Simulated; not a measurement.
Input file:

```yaml
crystal:
  periodic: [false, false, false]
  atoms:
    - {symbol: Si, position_ang: [0.000000, 0.000000, 0.000000]}
    - {symbol: Li, position_ang: [0.000000, 0.000000, 2.441500]}
basis:
  gaussian: {orbitals: "6-31++G**"}
total_charge: 1
correlation: {method: sc_nevpt2, electrons: valence, active_space: {window: {electrons: 2, orbitals: 2}, states: [{multiplicity: 1, irrep: T2g, weights: [1]}]}}
scf: {lower_state_search: full}
```

```sh
$ dft run in.yaml --threads 1 --pin off --events-out ev --progress --plain --max-ram 2393MiB
```

**Question.** How does this run end?

**Answer.** Stopped by an error. The input was made wrong on purpose (irrep not in the group), so the run isn't a sound calculation of what was asked.
```
622 factors; integrals over basis functions are off by at most 1.6e-7 eV
mean field evaluation 1: about -8055.8758 eV, gradient 5.7e0 eV
mean field evaluation 2: about -8055.8985 eV, gradient 5.8e0 eV
mean field evaluation 4: about -8056.0490 eV, gradient 3.3e-1 eV
mean field evaluation 8: about -8056.0504 eV, gradient 1.3e-3 eV
mean field -8056.05040901 eV, -296.0543919438 hartree, gradient 1.4e-6 eV, S^2 0.000000; 0 other end points of the search recorded, 0 dependent functions left out; unrestricted orbitals would lower it
reference -8056.05040901 eV, -296.0543919438 hartree; 8, 8 occupied and 34, 34 virtual orbitals, 622 factors
Error: the irrep T2g is not accepted for these orbitals, which take A1, B1, B2, A2, or 1 to 4
```

The run behind this (2 atoms in its input) lasted 0.3 s of wall time on one thread of Arm Neoverse V1. The host was shared with other jobs. The program was a development build.
